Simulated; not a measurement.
Born–Oppenheimer molecular dynamics of C4H10S (15 atoms, charge 0, multiplicity 1). It starts from a relaxed structure.

These are results of an electronic-structure code, RKS PBE-D4/STO-3G, not measurements.

- ensemble: NVT, Nosé–Hoover chain
- time step: 0.5 fs
- steps asked: 348
- set temperature: 300 K
- thermostat: time constant 100 fs, chain length 3 (defaults)
- seed: 601047

First frame:

```xyz
15
Properties=species:S:1:pos:R:3
C -0.454 1.571 1.088
C 0.519 0.543 0.444
C -0.209 -0.632 -0.305
C 0.841 -1.668 -0.813
S -1.217 -0.081 -1.749
H 0.113 2.344 1.639
H -1.062 2.076 0.315
H -1.139 1.071 1.799
H 1.158 0.104 1.239
H 1.191 1.067 -0.268
H -0.874 -1.143 0.427
H 0.342 -2.530 -1.294
H 1.521 -1.203 -1.551
H 1.451 -2.042 0.032
H -2.204 0.473 -0.974
```

What does the run give?

The run went to its last step.

```yaml
steps_done: 348
time_covered: 174 fs
mean_temperature_over_the_second_half: 200 K
spread_of_the_potential_energy_over_the_second_half: 3.6 meV per atom
mean_potential_energy_of_the_second_half_above_the_start: 23.4 meV per atom
```

The conserved energy stayed within 0.26 meV per atom of its start (net change 0.14 meV per atom), so the integration is sound. The mean temperature of the second half is 33 % below the set value. A run of 0.17 ps of so small a system gives no equilibrium averages. Limits of this set-up: minimal basis.

What happens to the structure?

The same pairs are bonded in the first frame and the last. Pairs count as bonded within 1.25 times the sum of covalent radii (0.12 Å more for H–H). Another seed would give other details.

How do temperature and energy run in time?


```csv
time (fs),T (K),potential energy less start (eV),conserved less start (meV/atom)
0.0,300,0.000,0.00
14.5,187,0.192,0.07
29.0,142,0.276,0.08
43.5,122,0.324,0.11
58.0,147,0.302,0.11
72.5,203,0.236,0.09
87.0,195,0.277,0.08
101.5,200,0.299,0.10
116.0,155,0.404,0.18
130.5,206,0.346,0.22
145.0,180,0.415,0.22
159.5,180,0.434,0.17
174.0,240,0.352,0.14
```

Run time: 11 min on 1 thread of Arm Neoverse V2, with other jobs on the host, peak memory 0.086 GiB.
